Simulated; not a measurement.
Program: an electronic-structure code.

input.yaml

```yaml
crystal:
  periodic: [false, false, false]
  atoms:
    - { symbol: C, position_ang: [-1.244262, 0.837697, -0.688907] }
    - { symbol: C, position_ang: [-0.414495, 0.393908, 0.50778] }
    - { symbol: C, position_ang: [1.124613, 0.399498, 0.265976] }
    - { symbol: C, position_ang: [1.03624, -1.14426, 0.130712] }
    - { symbol: "N", position_ang: [-0.326753, -1.078668, 0.709127] }
    - { symbol: H, position_ang: [-2.303742, 0.592733, -0.544762] }
    - { symbol: H, position_ang: [-1.170621, 1.92181, -0.836457] }
    - { symbol: H, position_ang: [-0.901398, 0.345533, -1.607576] }
    - { symbol: H, position_ang: [-0.744271, 0.924401, 1.408999] }
    - { symbol: H, position_ang: [1.464776, 0.949121, -0.614691] }
    - { symbol: H, position_ang: [1.69639, 0.720888, 1.138865] }
    - { symbol: H, position_ang: [1.086345, -1.484171, -0.914458] }
    - { symbol: H, position_ang: [1.747945, -1.729221, 0.720762] }
    - { symbol: H, position_ang: [-1.094262, 0.937697, -0.688907] }
basis:
  gaussian: { orbitals: "6-31G" }
hamiltonian:
  xc: pbe0
md:
  timestep: 0.5
  n_steps: 25
  ensemble: nve
  temperature: 50.0
  initial_velocities: maxwell_boltzmann
  seed: 409685
scf:
  lower_state_search: "off"
```

Launched with:

```bash
$ dft run input.yaml --threads 1 --pin off --max-ram 2048MiB --backend cpu --events-out ev --progress --plain --runs-dir out
```

Task: What happens when this is run, and what is wrong with the input?

Result: The last atom was typed 0.18 Å from the first. The program accepted the input, but its numbers aren't properties of this system. The run went to its last step.

```
md step     0: t =     0.00 fs  T =    50.0 K  F+E_penalty+E_count = -5536.88869569 eV  E_kin = 0.077556 eV  conserved = -5536.81113969 eV  (16 SCF iters)
md step     1: t =     0.50 fs  T = 833925.0 K  F+E_penalty+E_count = -5767.15717843 eV  E_kin = 1293.517766 eV  conserved = -4473.63941281 eV  (36 SCF iters)
md step     2: t =     1.00 fs  T = 831423.5 K  F+E_penalty+E_count = -5762.55381989 eV  E_kin = 1289.637585 eV  conserved = -4472.91623444 eV  (28 SCF iters)
md step     3: t =     1.50 fs  T = 829113.1 K  F+E_penalty+E_count = -5758.60476380 eV  E_kin = 1286.053904 eV  conserved = -4472.55086002 eV  (24 SCF iters)
md step     4: t =     2.00 fs  T = 829536.0 K  F+E_penalty+E_count = -5759.72253452 eV  E_kin = 1286.709881 eV  conserved = -4473.01265347 eV  (24 SCF iters)
md step     5: t =     2.50 fs  T = 830059.8 K  F+E_penalty+E_count = -5760.54019012 eV  E_kin = 1287.522327 eV  conserved = -4473.01786265 eV  (25 SCF iters)
md step     6: t =     3.00 fs  T = 829527.4 K  F+E_penalty+E_count = -5759.58814518 eV  E_kin = 1286.696587 eV  conserved = -4472.89155821 eV  (25 SCF iters)
md step     7: t =     3.50 fs  T = 828635.0 K  F+E_penalty+E_count = -5758.14863251 eV  E_kin = 1285.312353 eV  conserved = -4472.83627920 eV  (30 SCF iters)
md step     8: t =     4.00 fs  T = 827848.7 K  F+E_penalty+E_count = -5756.92590922 eV  E_kin = 1284.092595 eV  conserved = -4472.83331420 eV  (31 SCF iters)
md step     9: t =     4.50 fs  T = 827249.6 K  F+E_penalty+E_count = -5756.00363291 eV  E_kin = 1283.163327 eV  conserved = -4472.84030634 eV  (27 SCF iters)
md step    10: t =     5.00 fs  T = 826796.7 K  F+E_penalty+E_count = -5755.30489617 eV  E_kin = 1282.460864 eV  conserved = -4472.84403258 eV  (32 SCF iters)
md step    11: t =     5.50 fs  T = 826456.7 K  F+E_penalty+E_count = -5754.77883783 eV  E_kin = 1281.933481 eV  conserved = -4472.84535721 eV  (35 SCF iters)
md step    12: t =     6.00 fs  T = 826215.2 K  F+E_penalty+E_count = -5754.40472479 eV  E_kin = 1281.558850 eV  conserved = -4472.84587446 eV  (35 SCF iters)
md step    13: t =     6.50 fs  T = 826066.1 K  F+E_penalty+E_count = -5754.17392873 eV  E_kin = 1281.327616 eV  conserved = -4472.84631306 eV  (37 SCF iters)
md step    14: t =     7.00 fs  T = 826005.4 K  F+E_penalty+E_count = -5754.08049650 eV  E_kin = 1281.233472 eV  conserved = -4472.84702470 eV  (36 SCF iters)
md step    15: t =     7.50 fs  T = 826027.9 K  F+E_penalty+E_count = -5754.11670689 eV  E_kin = 1281.268369 eV  conserved = -4472.84833764 eV  (39 SCF iters)
md step    16: t =     8.00 fs  T = 826124.1 K  F+E_penalty+E_count = -5754.26852775 eV  E_kin = 1281.417587 eV  conserved = -4472.85094070 eV  (40 SCF iters)
md step    17: t =     8.50 fs  T = 826273.7 K  F+E_penalty+E_count = -5754.50565221 eV  E_kin = 1281.649612 eV  conserved = -4472.85604046 eV  (39 SCF iters)
md step    18: t =     9.00 fs  T = 826434.9 K  F+E_penalty+E_count = -5754.76418353 eV  E_kin = 1281.899678 eV  conserved = -4472.86450514 eV  (44 SCF iters)
md step    19: t =     9.50 fs  T = 826542.7 K  F+E_penalty+E_count = -5754.93814295 eV  E_kin = 1282.066854 eV  conserved = -4472.87128922 eV  (52 SCF iters)
md step    20: t =    10.00 fs  T = 826550.8 K  F+E_penalty+E_count = -5754.94383152 eV  E_kin = 1282.079414 eV  conserved = -4472.86441768 eV  (66 SCF iters)
md step    21: t =    10.50 fs  T = 826507.6 K  F+E_penalty+E_count = -5754.85822082 eV  E_kin = 1282.012391 eV  conserved = -4472.84582995 eV  (64 SCF iters)
md step    22: t =    11.00 fs  T = 826501.5 K  F+E_penalty+E_count = -5754.86397963 eV  E_kin = 1282.002977 eV  conserved = -4472.86100302 eV  (120 SCF iters)
md step    23: t =    11.50 fs  T = 826484.0 K  F+E_penalty+E_count = -5754.85542336 eV  E_kin = 1281.975890 eV  conserved = -4472.87953327 eV  (53 SCF iters)
md step    24: t =    12.00 fs  T = 826346.5 K  F+E_penalty+E_count = -5754.64155054 eV  E_kin = 1281.762587 eV  conserved = -4472.87896371 eV  (53 SCF iters)
md step    25: t =    12.50 fs  T = 826088.5 K  F+E_penalty+E_count = -5754.23298975 eV  E_kin = 1281.362434 eV  conserved = -4472.87055553 eV  (57 SCF iters)
Total energy: -5754.23302821 eV, -211.4641634275 hartree
Atom 0 at    -4.675247    -1.771240    -0.831140 Å, force    -0.062922     0.198145     0.072776 eV/Å
Atom 1 at    -0.348054     0.223577     0.632613 Å, force    -0.548262     6.369491     0.002452 eV/Å
Atom 2 at     1.104385     0.442211     0.211406 Å, force     0.020389    -0.136593     0.384315 eV/Å
Atom 3 at     1.034426    -1.126230     0.129260 Å, force    -0.305613    -0.209140     0.369861 eV/Å
Atom 4 at    -0.381815    -1.004425     0.690417 Å, force    -0.338585    -5.574880    -0.106949 eV/Å
Atom 5 at    -7.502006     0.470763     0.320051 Å, force     0.159969    -0.123818    -0.064944 eV/Å
Atom 6 at    -2.079287     0.244518    -0.952223 Å, force    -3.952582     1.320672     0.335573 eV/Å
Atom 7 at    -2.968448     0.570722    -0.849874 Å, force     3.608413    -1.401017    -0.554307 eV/Å
Atom 8 at    -1.168869     0.932111     0.961630 Å, force     1.131608    -0.841239    -0.454756 eV/Å
Atom 9 at     1.484977     1.014120    -0.640533 Å, force    -0.541599    -0.040414    -0.084201 eV/Å
Atom 10 at     1.607468     0.800975     1.102521 Å, force     0.661116     0.022764     0.221413 eV/Å
Atom 11 at     1.031034    -1.538785    -0.878465 Å, force    -0.061610     0.055810    -0.120936 eV/Å
Atom 12 at     1.651254    -1.766684     0.766096 Å, force     0.230044     0.360442    -0.000305 eV/Å
Atom 13 at    48.843639    33.812452    -0.632556 Å, force    -0.000367    -0.000223     0.000009 eV/Å
Dipole moment:    -2.593439    -1.989477    -0.192255 e Å
```

Cost: the PBE0/6-31G dynamics run behind this (14 atoms in its input) took 85 s of wall time on one thread of Arm Neoverse V1, with a peak memory of 0.13 GiB. The host was shared, so the time is rough. The program was a development build.
